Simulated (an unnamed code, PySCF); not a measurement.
Molecule: CH$_{3}$, net charge 0, doublet state. SMILES: [CH3+]
Geometry from a B3LYP-D3(BJ)/def2-TZVP (unnamed code) optimisation:
```xyz
4

C      0.0000     0.0000     0.0000
H      0.5356     0.9359     0.0375
H     -1.0789    -0.0041    -0.0111
H      0.5433    -0.9318    -0.0264
```
Charge 0, spin multiplicity 2.


Property: enthalpy of formation at 298 K (from the atomisation energy, B3LYP-D3(BJ)/def2-TZVP harmonic zero-point and thermal terms from PySCF, and the atoms' enthalpies of formation in the G2/97 table; no spin-orbit terms, and no core term in the frozen-core levels), in kcal/mol. Valence correlation only, unless marked. UHF or UKS for open shells. Spin-orbit coupling is left out. Non-relativistic. FCI takes restricted orbitals. The coupled-cluster limit lacks core correlation, which all-electron functionals hold. CBS(X,Y): correlation extrapolated as X^-3; Hartree-Fock from the larger set.

```tsv
level	program	enthalpy of formation at 298 K (kcal/mol)
HF/def2-TZVPPD	unnamed code	100.0
PBE-D3(BJ)/def2-TZVPD	unnamed code + dftd3	32.7
HSE06-D4/def2-TZVPD	unnamed code + dftd4	34.4
MP2/CBS(def2-TZVPP,def2-QZVPP)	unnamed code	37.1
```

Task: Predict the CCSD(T)/CBS(aug-cc-pVTZ,aug-cc-pVQZ) result (unnamed code).

Result: 35.7 kcal/mol, so MP2/CBS(def2-TZVPP,def2-QZVPP) differs from it by 1.4 kcal/mol.
